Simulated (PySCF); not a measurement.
H2S, triplet, at the geometry of the source list (a higher spin typed on purpose: for a closed-shell molecule this is an excited state).

The PySCF input:
```python
from pyscf import gto, scf, dft
import numpy

mol = gto.Mole()
mol.atom = '''
    S    -0.03610000    0.61230000   -0.00000000
    H    -0.93710000   -0.36240000   -0.00000000
    H     0.97320000   -0.24990000    0.00000000
'''
mol.basis = 'aug-cc-pvdz'
mol.spin = 2
mol.verbose = 4
mol.build()
print('smallest overlap eigenvalue', numpy.linalg.eigvalsh(mol.intor('int1e_ovlp'))[0])

mf = dft.UKS(mol)
mf.xc = 'blyp'
mf = mf.density_fit(auxbasis='def2-universal-jkfit')
mf.kernel()
mf.analyze()
```

Problem. What does this run give for the HOMO energy, nuclear repulsion energy, number of basis functions, <S^2>, total energy, dipole moment?

Solution. 
```
Property                          Value
-------------------------  ------------
HOMO energy                    -2.37 eV
nuclear repulsion energy     13.0337 Eh
number of basis functions            45
<S^2>                             2.002
total energy               -399.1784 Eh
dipole moment                    1.22 D
```

These values belong to the state on which the SCF converged, which isn't shown to be the lowest.
